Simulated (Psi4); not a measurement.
# C3H4N2 (imidazole) at B3LYP/def2-SVP, part 2 of 2

Psi4 1.11. Earlier steps stand in the parts before.

## Step 3: The triplet: energy and forces at UB3LYP/def2-SVP

calc.py

```python
import psi4

psi4.set_memory('2200 MB')
psi4.set_num_threads(1)
psi4.core.set_output_file('c3h4n2.out', False)

mol = psi4.geometry("""
0 3
C      0.00266451     2.15251144    -0.88112260
C      1.33864419    -0.00844708    -1.33066955
N      0.38427581    -1.74656047     0.32983280
C     -1.45123407    -0.58171439     1.68376487
N     -1.72936397     1.77424496     0.99945725
H      0.19449061     3.95774791    -1.80907261
H      2.83334197    -0.45570745    -2.63784980
H      0.94344577    -3.55149459     0.50918670
H     -2.51622703    -1.54058033     3.13645404
units au
symmetry c1
no_reorient
no_com
""")

psi4.set_options({
    'reference': 'uks',
    'puream': True,
    'e_convergence': 1e-09,
    'd_convergence': 1e-08,
    'scf_type': 'pk',
    'dft_radial_points': 99,
    'dft_spherical_points': 590,
    'maxiter': 100,
})

e_tot, wfn = psi4.gradient('b3lyp/def2-SVP', molecule=mol, return_wfn=True)
psi4.oeprop(wfn, 'QUADRUPOLE', 'MULLIKEN_CHARGES', 'MAYER_INDICES', title='B3LYP')
print('gradient / Eh bohr^-1')
print(e_tot.np.round(6))
print(f'energy = {wfn.energy():.10f} Eh')
```

The run is started by

```
$ python calc.py
```

c3h4n2.out:

```text
gradient() will perform analytic gradient computation.

   => Loading Basis Set <=

    Name: DEF2-SVP
    Role: ORBITAL
    Keyword: BASIS

         ---------------------------------------------------------
                                   SCF
                              UKS Reference
                        1 Threads,   2098 MiB Core
         ---------------------------------------------------------

  ==> Geometry <==

    Molecular point group: c1
    Full point group: C1

    Geometry (in Bohr), charge = 0, multiplicity = 3:

       Center              X                  Y                   Z               Mass
    ------------   -----------------  -----------------  -----------------  -----------------
         C            0.002664510000     2.152511440000    -0.881122600000    12.000000000000
         C            1.338644190000    -0.008447080000    -1.330669550000    12.000000000000
         N            0.384275810000    -1.746560470000     0.329832800000    14.003074004430
[... 5 lines of this table left out ...]
         H           -2.516227030000    -1.540580330000     3.136454040000     1.007825032230

  Running in c1 symmetry.

  Rotational constants: A =      0.32857  B =      0.29942  C =      0.15666 [cm^-1]
  Rotational constants: A =   9850.15916  B =   8976.50378  C =   4696.53019 [MHz]
  Nuclear repulsion =  164.120452259166228

  Charge       = 0
  Multiplicity = 3
  Electrons    = 36
  Nalpha       = 19
  Nbeta        = 17

  ==> Algorithm <==

  SCF Algorithm Type is PK.
  DIIS enabled.
  MOM disabled.
  Fractional occupation disabled.
  Guess Type is SAD.
  Energy threshold   = 1.00e-09
  Density threshold  = 1.00e-08
  Integral threshold = 1.00e-12

  ==> Primary Basis <==

  Basis Set: DEF2-SVP
    Blend: DEF2-SVP
    Number of shells: 42
    Number of basis functions: 90
    Number of Cartesian functions: 95
    Spherical Harmonics?: true
    Max angular momentum: 2

  ==> DFT Potential <==

   => LibXC <=

    Version 7.1.2

   => Composite Functional: B3LYP <=

    B3LYP Hyb-GGA Exchange-Correlation Functional

    Deriv               =              1
    GGA                 =           TRUE
    Meta                =          FALSE

    Exchange Hybrid     =           TRUE
    MP2 Hybrid          =          FALSE

   => Exchange Functionals <=

    0.0800   Slater exchange
    0.7200         Becke 88

   => Exact (HF) Exchange <=

    0.2000               HF

   => Correlation Functionals <=

    0.1900   Vosko, Wilk & Nusair (VWN5_RPA)
    0.8100   Lee, Yang & Parr

   => LibXC Density Thresholds  <==

    XC_HYB_GGA_XC_B3LYP:  1.00E-15

   => Molecular Quadrature <=

    Radial Scheme          =       TREUTLER
    Pruning Scheme         =           NONE
    Nuclear Scheme         =       TREUTLER

    Blocking Scheme        =         OCTREE
    BS radius alpha        =              1
    Pruning alpha          =              1
    Radial Points          =             99
    Spherical Points       =            590
    Total Points           =         492021
    Total Blocks           =           3491
    Max Points             =            256
    Max Functions          =             90
    Weights Tolerance      =       1.00E-15

  ==> Integral Setup <==

  Using in-core PK algorithm.
   Calculation information:
      Number of atoms:                   9
      Number of AO shells:              42
      Number of primitives:             80
      Number of atomic orbitals:        95
      Number of basis functions:        90

      Integral cutoff                 1.00e-12
      Number of threads:                 1

  Performing in-core PK
  Using 16773120 doubles for integral storage.
  We computed 399058 shell quartets total.
  Whereas there are 408156 unique shell quartets.

  ==> DiskJK: Disk-Based J/K Matrices <==

    J tasked:                  Yes
    K tasked:                  Yes
    wK tasked:                  No
    Memory [MiB]:              500
    Schwarz Cutoff:          1E-12

  Cached 50.0% of DFT collocation blocks in 0.552 [GiB].

  Minimum eigenvalue in the overlap matrix is 1.7941446003E-03.
  Reciprocal condition number of the overlap matrix is 2.9546117684E-04.
    Using symmetric orthogonalization.

  ==> Pre-Iterations <==

  SCF Guess: Superposition of Atomic Densities via on-the-fly atomic UHF (no occupation information).

   -------------------------
    Irrep   Nso     Nmo
   -------------------------
     A         90      90
   -------------------------
    Total      90      90
   -------------------------

  ==> Iterations <==

                        Total Energy        Delta E     RMS |[F,P]|

   @UKS iter SAD:  -225.94866037542755   -2.25949e+02   0.00000e+00
   @UKS iter   1:  -225.59724914862633    3.51411e-01   8.03506e-03 DIIS/ADIIS
   @UKS iter   2:  -225.38274996604119    2.14499e-01   1.10653e-02 DIIS/ADIIS
   @UKS iter   3:  -225.83540039692167   -4.52650e-01   3.10800e-03 DIIS/ADIIS
   @UKS iter   4:  -225.87229172448906   -3.68913e-02   1.24573e-03 DIIS/ADIIS
   @UKS iter   5:  -225.87844019874456   -6.14847e-03   2.07843e-04 DIIS/ADIIS
   @UKS iter   6:  -225.87874694190711   -3.06743e-04   1.49011e-04 DIIS/ADIIS
   @UKS iter   7:  -225.87895503936295   -2.08097e-04   8.37048e-05 DIIS
   @UKS iter   8:  -225.87921394218279   -2.58903e-04   5.02318e-05 DIIS
   @UKS iter   9:  -225.87927497220301   -6.10300e-05   2.33989e-05 DIIS
   @UKS iter  10:  -225.87932048114266   -4.55089e-05   1.30156e-05 DIIS
   @UKS iter  11:  -225.87932386590373   -3.38476e-06   4.22767e-06 DIIS
   @UKS iter  12:  -225.87932415363844   -2.87735e-07   1.53182e-06 DIIS
   @UKS iter  13:  -225.87932420270675   -4.90683e-08   4.36994e-07 DIIS
   @UKS iter  14:  -225.87932420450031   -1.79355e-09   1.79895e-07 DIIS
   @UKS iter  15:  -225.87932420494030   -4.39996e-10   9.79700e-08 DIIS
   @UKS iter  16:  -225.87932420500451   -6.42046e-11   5.10617e-08 DIIS
   @UKS iter  17:  -225.87932420504811   -4.35989e-11   7.01141e-09 DIIS
  Energy and wave function converged.

  ==> Post-Iterations <==

   Electrons on quadrature grid:
      Nalpha   =   18.9999999957 ; deviation = -4.311e-09
      Nbeta    =   17.0000001087 ; deviation = 1.087e-07
      Ntotal   =   36.0000001044 ; deviation = 1.044e-07

   @Spin Contamination Metric:   2.358570843E-02
   @S^2 Expected:                2.000000000E+00
   @S^2 Observed:                2.023585708E+00
   @S   Expected:                1.000000000E+00
   @S   Observed:                1.000000000E+00

    Orbital Energies [Eh]
    ---------------------

    Alpha Occupied:

       1A    -14.342208     2A    -14.304599     3A    -10.237541
       4A    -10.218882     5A    -10.208542     6A     -1.016604
       7A     -0.862181     8A     -0.758827     9A     -0.612034
      10A     -0.594903    11A     -0.566613    12A     -0.456836
      13A     -0.449601    14A     -0.438444    15A     -0.420993
      16A     -0.299878    17A     -0.282891    18A     -0.269841
      19A     -0.059349

    Alpha Virtual:

      20A      0.038588    21A      0.055339    22A      0.102265
      23A      0.107896    24A      0.120320    25A      0.201022
      26A      0.227868    27A      0.243819    28A      0.305534
[... 20 lines of this table left out ...]
      89A      3.411426    90A      3.644790

    Beta Occupied:

       1A    -14.335476     2A    -14.307439     3A    -10.227188
       4A    -10.210777     5A    -10.196193     6A     -1.001930
       7A     -0.853119     8A     -0.728076     9A     -0.597414
      10A     -0.582047    11A     -0.553364    12A     -0.440748
      13A     -0.429302    14A     -0.415102    15A     -0.404519
      16A     -0.269992    17A     -0.269954

    Beta Virtual:

      18A     -0.146497    19A      0.058423    20A      0.067343
      21A      0.088299    22A      0.108088    23A      0.113575
      24A      0.126844    25A      0.209949    26A      0.233960
[... 20 lines of this table left out ...]
      87A      3.123923    88A      3.368370    89A      3.416306
      90A      3.652603

    Final Occupation by Irrep:
              A
    DOCC [    17 ]
    SOCC [     2 ]
    NA   [    19 ]
    NB   [    17 ]

  @UKS Final Energy:  -225.87932420504811

   => Energetics <=

    Nuclear Repulsion Energy =            164.1204522591662283
    One-Electron Energy =                -629.3662446101506021
    Two-Electron Energy =                 264.9833789288998673
    DFT Exchange-Correlation Energy =     -25.6169107829635720
    Empirical Dispersion Energy =           0.0000000000000000
    VV10 Nonlocal Energy =                  0.0000000000000000
    Total Energy =                       -225.8793242050481069

  UHF NO Occupations:
  HONO-2 :   17  A 1.9908959
  HONO-1 :   18  A 1.0000000
  HONO-0 :   19  A 1.0000000
  LUNO+0 :   20  A 0.0091041
  LUNO+1 :   21  A 0.0007880
  LUNO+2 :   22  A 0.0006597
  LUNO+3 :   23  A 0.0005638

Computation Completed

Properties will be evaluated at   0.000000,   0.000000,   0.000000 [a0]

Properties computed using the SCF density matrix

 Multipole Moments:

 ------------------------------------------------------------------------------------
     Multipole            Electronic (a.u.)      Nuclear  (a.u.)        Total (a.u.)
 ------------------------------------------------------------------------------------

 L = 1.  Multiply by 2.5417464519 to convert [e a0] to [Debye]
 Dipole X            :          9.2626986           -8.6201180            0.6425806
 Dipole Y            :         -8.9269763            7.9778568           -0.9491195
 Dipole Z            :         -5.5886658            5.3355850           -0.2530808
 Magnitude           :                                                    1.1737919

 ------------------------------------------------------------------------------------

	total time  =         40 seconds =       0.67 minutes

         ------------------------------------------------------------
                                   SCF GRAD
         ------------------------------------------------------------

  ==> Geometry <==

    Molecular point group: c1
    Full point group: C1

    Geometry (in Bohr), charge = 0, multiplicity = 3:

       Center              X                  Y                   Z               Mass
    ------------   -----------------  -----------------  -----------------  -----------------
         C            0.002664510000     2.152511440000    -0.881122600000    12.000000000000
         C            1.338644190000    -0.008447080000    -1.330669550000    12.000000000000
         N            0.384275810000    -1.746560470000     0.329832800000    14.003074004430
[... 5 lines of this table left out ...]
         H           -2.516227030000    -1.540580330000     3.136454040000     1.007825032230

  Nuclear repulsion =  164.120452259166228

  ==> Basis Set <==

  Basis Set: DEF2-SVP
    Blend: DEF2-SVP
    Number of shells: 42
    Number of basis functions: 90
    Number of Cartesian functions: 95
    Spherical Harmonics?: true
    Max angular momentum: 2

  ==> DirectJKGrad: Integral-Direct SCF Gradients <==

    Gradient:                    1
    J tasked:                  Yes
    K tasked:                  Yes
    wK tasked:                  No
    Integrals threads:           1
    Schwarz Cutoff:          1E-12

  ==> DFT Potential <==

   => LibXC <=

    Version 7.1.2

   => Composite Functional: B3LYP <=

    B3LYP Hyb-GGA Exchange-Correlation Functional

    Deriv               =              1
    GGA                 =           TRUE
    Meta                =          FALSE

    Exchange Hybrid     =           TRUE
    MP2 Hybrid          =          FALSE

   => Exchange Functionals <=

    0.0800   Slater exchange
    0.7200         Becke 88

   => Exact (HF) Exchange <=

    0.2000               HF

   => Correlation Functionals <=

    0.1900   Vosko, Wilk & Nusair (VWN5_RPA)
    0.8100   Lee, Yang & Parr

   => LibXC Density Thresholds  <==

    XC_HYB_GGA_XC_B3LYP:  1.00E-15

   => Molecular Quadrature <=

    Radial Scheme          =       TREUTLER
    Pruning Scheme         =           NONE
    Nuclear Scheme         =       TREUTLER

    Blocking Scheme        =         OCTREE
    BS radius alpha        =              1
    Pruning alpha          =              1
    Radial Points          =             99
    Spherical Points       =            590
    Total Points           =         492021
    Total Blocks           =           3491
    Max Points             =            256
    Max Functions          =             90
    Weights Tolerance      =       1.00E-15

  -Total Gradient:
     Atom            X                  Y                   Z
    ------   -----------------  -----------------  -----------------
       1        0.094401975312    -0.092763945642    -0.056225023191
       2       -0.077789054046     0.076723460614     0.046212814373
       3       -0.038143554298     0.073555735001     0.007996797396
[... 5 lines of this table left out ...]
       9        0.004601494970     0.002072386963    -0.005431528572

	total time  =          6 seconds =       0.10 minutes

Properties will be evaluated at   0.000000,   0.000000,   0.000000 [a0]

Properties computed using the B3LYP density matrix

 Multipole Moments:

 ------------------------------------------------------------------------------------
     Multipole            Electronic (a.u.)      Nuclear  (a.u.)        Total (a.u.)
 ------------------------------------------------------------------------------------

 L = 1.  Multiply by 2.5417464519 to convert [e a0] to [Debye]
 Dipole X            :          9.2626986           -8.6201180            0.6425806
 Dipole Y            :         -8.9269763            7.9778568           -0.9491195
 Dipole Z            :         -5.5886658            5.3355850           -0.2530808
 Magnitude           :                                                    1.1737919

 L = 2.  Multiply by 1.3450342976 to convert [e a0^2] to [Debye ang]
 Quadrupole XX       :        -83.4175295           60.6440493          -22.7734801
 Quadrupole XY       :         22.5016150          -21.1401677            1.3614473
 Quadrupole XZ       :         51.0502554          -51.8122353           -0.7619799
[... 5 lines of this table left out ...]
 Traceless ZZ        :         14.7432642          -14.6576585            0.0856057

 ------------------------------------------------------------------------------------
  Mulliken Charges: (a.u.)
   Center  Symbol    Alpha    Beta     Spin     Total
       1     C     3.24304  2.70921  0.53383  0.04775
       2     C     3.41660  2.56098  0.85562  0.02241
       3     N     3.67107  3.45916  0.21191 -0.13024
[... 5 lines of this table left out ...]
       9     H     0.47979  0.51481 -0.03503  0.00540

   Total alpha = 19.00000, Total beta = 17.00000, Total charge =  0.00000

  Mayer Bond Indices:

  Total Bond Index:
  Irrep: 1 Size: 9 x 9

                 1                   2                   3                   4                   5

    1     0.00000000000000     0.89427682460754     0.00403324966366     0.14572450439850     1.61720516281366
    2     0.89427682460754     0.00000000000000     1.15007651686953     0.07698348165652     0.02997895697834
    3     0.00403324966366     1.15007651686953     0.00000000000000     0.99766133728204     0.04550965378648
[... 5 lines of this table left out ...]
    9     0.01134846409955     0.01117501882389    -0.01114261119593     0.98034456128223     0.00065113540054

                 6                   7                   8                   9

    1     1.00019484519821    -0.01679435676325     0.01063659356010     0.01134846409955
    2    -0.02814286182045     0.99731723108239     0.00930015579542     0.01117501882389
    3     0.00453035974373    -0.00720749120305     0.95227551929690    -0.01114261119593
[... 5 lines of this table left out ...]
    9     0.00251457197968     0.00181151820916    -0.00035833316033     0.00000000000000

  Alpha Contribution:
  Irrep: 1 Size: 9 x 9

                 1                   2                   3                   4                   5

    1     0.00000000000000     0.43176577729459     0.00558257137289     0.07759818489103     0.79696675300964
    2     0.43176577729459     0.00000000000000     0.41957999253454     0.03435091974534     0.03503601484336
    3     0.00558257137289     0.41957999253454     0.00000000000000     0.43293837255639     0.00669535844331
[... 5 lines of this table left out ...]
    9     0.00645168646939     0.00596890307801    -0.00661193988583     0.49625315378412    -0.00068063152397

                 6                   7                   8                   9

    1     0.50548973701314    -0.01077516923992     0.00517213706542     0.00645168646939
    2    -0.01565483722751     0.50935480159986     0.00375673908434     0.00596890307801
    3     0.00241149521257    -0.00550754388046     0.47998230932171    -0.00661193988583
[... 5 lines of this table left out ...]
    9     0.00133250151873     0.00090211207418    -0.00021297995942     0.00000000000000

  Beta Contribution:
  Irrep: 1 Size: 9 x 9

                 1                   2                   3                   4                   5

    1     0.00000000000000     0.46251104731294    -0.00154932170923     0.06812631950747     0.82023840980401
    2     0.46251104731294     0.00000000000000     0.73049652433498     0.04263256191118    -0.00505705786502
    3    -0.00154932170923     0.73049652433498     0.00000000000000     0.56472296472564     0.03881429534316
[... 5 lines of this table left out ...]
    9     0.00489677763016     0.00520611574588    -0.00453067131010     0.48409140749811     0.00133176692451

                 6                   7                   8                   9

    1     0.49470510818506    -0.00601918752333     0.00546445649468     0.00489677763016
    2    -0.01248802459294     0.48796242948253     0.00554341671108     0.00520611574588
    3     0.00211886453116    -0.00169994732258     0.47229320997518    -0.00453067131010
[... 5 lines of this table left out ...]
    9     0.00118207046095     0.00090940613499    -0.00014535320091     0.00000000000000

  Atomic Valences:

 #  #
 Irrep: 1
      1:    3.666625287577960
      2:    3.140965323993167
      3:    3.135736534243353
      4:    3.634955077744024
      5:    3.118200379570474
      6:    0.992066248577878
      7:    0.996317619326135
      8:    1.002246266078471
      9:    0.996344325438793
```

Standard output:

```text
gradient / Eh bohr^-1
[[ 9.4402e-02 -9.2764e-02 -5.6225e-02]
 [-7.7789e-02  7.6723e-02  4.6213e-02]
 [-3.8144e-02  7.3556e-02  7.9970e-03]
 [ 3.6958e-02  7.0340e-03 -3.9705e-02]
 [-1.4871e-02 -6.2000e-02  4.0125e-02]
 [ 3.4100e-04 -7.4450e-03  2.6980e-03]
 [-4.1340e-03 -9.0000e-05  4.1580e-03]
 [-1.3600e-03  2.9130e-03  1.6600e-04]
 [ 4.6010e-03  2.0720e-03 -5.4320e-03]]
energy = -225.8793242050 Eh
```

It took 47 s on 1 thread of AMD EPYC 7R43 (Zen 3), shared host; peak memory 0.92 GiB.

## Step 4: Results

What follows sums up all 2 parts.

At B3LYP/def2-SVP:

| quantity | value |
| --- | --- |
| singlet: total energy | -226.05368 Eh |
| singlet: dipole moment | 3.74 D |
| singlet: HOMO energy | -6.37 eV |
| singlet: LUMO energy | 0.73 eV |
| singlet: HOMO–LUMO gap | 7.10 eV |
| triplet: total energy | -225.87932 Eh |
| triplet: dipole moment | 2.98 D |
| triplet: HOMO energy (highest over α and β) | -1.61 eV |
| triplet: ⟨S²⟩ | 2.024 |
| triplet: largest force on an atom | 7.394 eV/Å |
| vertical energy of the triplet above the singlet | 4.744 eV |

What this shows: At this shape the triplet lies 4.74 eV (458 kJ/mol) above the singlet. Mulliken charges (triplet) run from -0.15 on N5 to +0.11 on H8.
